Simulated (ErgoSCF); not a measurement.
**B3LYP/6-31G(d) (spherical functions) run of C4H6O (SMILES C/C=C/C=O)**

What is the energy change on altering one bond length of C4H6O at B3LYP/6-31G* (spherical functions)? 

Program for the calculation: ErgoSCF 3.8.

3 further runs of the same task are left out: 1 that didn't finish, 2 set aside as unsound or not needed.

## 1. The molecule

C4H6O has 11 atoms, charge 0, and is taken as a singlet. As SMILES, `C/C=C/C=O`. The shape is that of a PBE0-D4/def2-TZVP optimisation. This is one conformer, not always the lowest.

Bond lengths: C1–C2 1.483 Å, C2–C3 1.334 Å, C3–C4 1.461 Å, C4–O5 1.206 Å, C1–H6 1.090 Å, C1–H7 1.095 Å, C1–H8 1.095 Å, C2–H9 1.090 Å, C3–H10 1.086 Å, C4–H11 1.113 Å. Some angles: C1–C2–C3 125.9°, C2–C3–C4 120.6°, C3–C4–O5 124.8°, C1–C2–H9 116.5°, C3–C2–H9 117.6°, C2–C1–H6 111.9°, C2–C1–H7 110.5°, C2–C1–H8 110.6°, C2–C3–H10 122.2°, C4–C3–H10 117.2°.

## 2. The energy at B3LYP/6-31G(d) (spherical functions)

Contents of ergo.in:

```
set_nthreads(1)
tmpdir = "."
scf.output_mulliken_pop = 1
XC.radint = 1e-11
XC.sparse_mode = 0
XC.angint = 41
scf.use_diagonalization = 1
basis = "6-31G*"
scf.convergence_threshold = 1e-06
scf.max_number_of_iterations = 120
molecule_inline Angstrom
C  -0.432600 0.400540 1.653910
C  -0.156130 -0.285030 0.368750
C  0.273040 0.298030 -0.751310
C  0.508950 -0.492070 -1.956960
O  0.895640 -0.044370 -3.007470
H  -0.242970 1.472560 1.592200
H  -1.473330 0.245560 1.955970
H  0.185400 -0.019180 2.454080
H  -0.321000 -1.362490 0.346010
H  0.461820 1.365990 -0.812910
H  0.301180 -1.579560 -1.842250
EOF
run "B3LYP-G"
```

The basis set 6-31G* is read from a file made from the Basis Set Exchange's data (not shown).

Run with:

```
$ ergo < ergo.in
```

The program printed:

```text
[...]
INDF Weighted mixed functional:
[...]
INSC Energy   1 =       -101.30689810124
[...]
INDE E_LUMO =         -0.05163491510
[...]
INSC Energy  30 =       -231.22912481430  ( diff     -0.000000000009095 )
[...]
RESC CONVERGED after  30 iterations.
RESC FINAL ENERGY:       -231.22912481430
[...]
INSC SCF: dipole_moment_x [atomic units] =      -0.45980782
INSC SCF: dipole_moment_y [atomic units] =      -0.17937367
INSC SCF: dipole_moment_z [atomic units] =       1.43663374
[...]
```

Wall time 1.9 min (1 thread of Arm Neoverse N1, shared host); peak memory 0.26 GiB.

## 3. The distorted shape

Contents of input.ego:

```
set_nthreads(1)
molecule_inline Angstrom
C     -0.300708     1.262480     1.672101
C     -0.024238     0.576910     0.386941
C      0.404932     1.159970    -0.733119
C      0.640842     0.369870    -1.938769
O      1.027532     0.817570    -2.989279
H     -0.111078     2.334500     1.610391
H     -1.341438     1.107500     1.974161
H      0.317292     0.842760     2.472271
H     -0.321000    -1.362490     0.346010
H      0.593712     2.227930    -0.794719
H      0.433072    -0.717620    -1.824059
EOF
scf.output_mulliken_pop = 1
basis = "6-31G*"
scf.max_number_of_iterations = 120
scf.convergence_threshold = 1e-06
XC.radint = 1e-11
XC.sparse_mode = 0
XC.angint = 41
charge = 0
tmpdir = "."
scf.use_diagonalization = 1
run "B3LYP-G"
```

The basis set 6-31G* is read from a file made from the Basis Set Exchange's data (not shown).

Run with:

```
$ ergo input.ego
```

The program printed:

```text
[...]
INDF Weighted mixed functional:
[...]
INSC Energy   1 =       -101.07413339389
[...]
INDE E_LUMO =         -0.08363738512
[...]
INSC Energy  21 =       -231.10401084625  ( diff     -0.000000000003581 )
[...]
RESC CONVERGED after  21 iterations.
RESC FINAL ENERGY:       -231.10401084625
[...]
INSC SCF: dipole_moment_x [atomic units] =      -0.38960654
INSC SCF: dipole_moment_y [atomic units] =       0.22527254
INSC SCF: dipole_moment_z [atomic units] =       1.41763897
[...]
```

It took 80 s on 1 thread of Arm Neoverse N1, shared host; peak memory 0.43 GiB.

## 4. Outcome

At B3LYP/6-31G* (spherical functions):

| quantity | value |
| --- | --- |
| first shape: total energy | -231.22912 Eh |
| first shape: dipole moment | 3.86 D |
| distorted shape: total energy | -231.10401 Eh |
| distorted shape: dipole moment | 3.78 D |
| energy change with the C2–H9 bond stretched from 1.090 to 1.962 Å | 3.405 eV |

One bond (distorted shape) is far stretched, which a spin-restricted single reference describes badly; a broken-symmetry solution may lie lower. With the C2–H9 bond stretched from 1.090 to 1.962 Å the energy rises by 3.40 eV (328 kJ/mol). The first shape isn't relaxed at this level, so the change isn't measured from a minimum. A restricted reference can't describe the breaking bond well at this length.
